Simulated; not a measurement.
# 1,2-elimination from carbon

Start structure (C2H5FO, closed shell), relaxed at PBE0-D4/def2-TZVP:

```xyz
9
angstrom
O -1.0417 -1.0983 0.5410
C 0.0132 -0.6292 -0.2600
H -0.2337 -0.6741 -1.3322
H 0.8520 -1.3074 -0.0865
C 0.4417 0.7798 0.0525
F 0.9625 0.8718 1.3252
H 1.2115 1.1021 -0.6575
H -0.4062 1.4732 -0.0113
H -1.7990 -0.5178 0.4289
```

The step: C₂H₅FO (OCCF) → C₂H₃F (C=CF) + H₂O; bonds formed: O1–H8; bonds broken: O1–C2, C5–H8. Program: an electronic-structure code. Basis: def2-TZVPP and def2-QZVPP. Cores are frozen in the correlated methods. Extrapolation: Hartree–Fock as exp(−7.88 √X), correlation as X^−2.97. Energies below are by CCSD(T) at an estimated basis limit (MP2 extrapolated from triple and quadruple zeta, plus CCSD(T) − MP2 in triple zeta).

Task: What are the electronic barrier and the energy of the step, from the start structure to the end structure? (An estimate is asked for; the value comes from the calculation.)

Result: Computed: Barrier 315.9 kJ/mol; step energy 36.3 kJ/mol (uphill); reverse barrier, their difference, 279.6 kJ/mol. Barrier and step energy count from the start structure, the reverse barrier from the end structure.

The saddle point: One imaginary mode of 1980i cm⁻¹.
| pair | start (Å) | saddle (Å) | end (Å) |
| --- | --- | --- | --- |
| O1–H8 | 2.71 | 1.22 | 0.96 |
| O1–C2 | 1.41 | 1.82 | 3.35 |
| C5–H8 | 1.10 | 1.47 | 2.63 |

Zero-point energy (harmonic, PBE0-D4): ZPE is 192.3 kJ/mol at the start and 169.6 kJ/mol at the saddle, so the barrier goes from 315.9 to 293.2 kJ/mol.

First-order rate constant out of the start structure at 298 K by transition-state theory, with harmonic vibrational free energies alone and no tunnelling: ΔA‡ = 293.9 kJ/mol, so k = (kB T/h) exp(−ΔA‡/kB T) ≈ 10^-39 s⁻¹ (an order of magnitude at best: rotation, the number of equivalent paths and anharmonicity are left out).

No T1 diagnostic of these runs exceeds 0.018.

For scale, one of the runs: CCSD(T)/def2-TZVPP, 194 basis functions (an equivalent command: `dft run in.yaml --threads 4`). Hardware: 4 CPU threads, shared host. Wall time 49 s; peak host memory 2.4 GiB.
